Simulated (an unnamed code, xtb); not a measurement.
Species: CF3, charge -1, multiplicity 1. It need not be the lowest isomer of its formula. Whether it binds its extra electron was not tested at this geometry. 
Structure (B3LYP-D3(BJ)/def2-TZVP (unnamed code) minimum search):
```xyz
4

C      0.0005    -0.0013     0.5550
F     -0.0165     1.2686    -0.1203
F      1.1064    -0.6197    -0.1258
F     -1.0903    -0.6480    -0.1239
```
Charge -1, spin multiplicity 1.

Harmonic wavenumbers from GFN2-xTB (xtb, at its own minimum), cm⁻¹: 396, 396, 536, 769, 769, 988.

### Question
Give the harmonic wavenumbers at B3LYP-D3(BJ)/def2-TZVP (unnamed code, finite differences of forces, unscaled).

### Answer
438, 438, 599, 743, 743, 986 cm⁻¹. Zero-point energy 5.6 kcal/mol.

### Question
From these and the geometry, give the ideal-gas thermochemistry at 298.15 K and 1 atm (rigid rotor, harmonic oscillator).

### Answer
Point group C3v, rotational symmetry number 3. Rotational constants 10.03, 10.03, 5.512 GHz. S(trans) 38.61, S(rot) 21.69, S(vib) 2.73, S(elec, spin only) 0.00, S 63.0 cal/(mol K). H(298) - H(0) 2.96 kcal/mol; G - E(el) -10.2 kcal/mol.
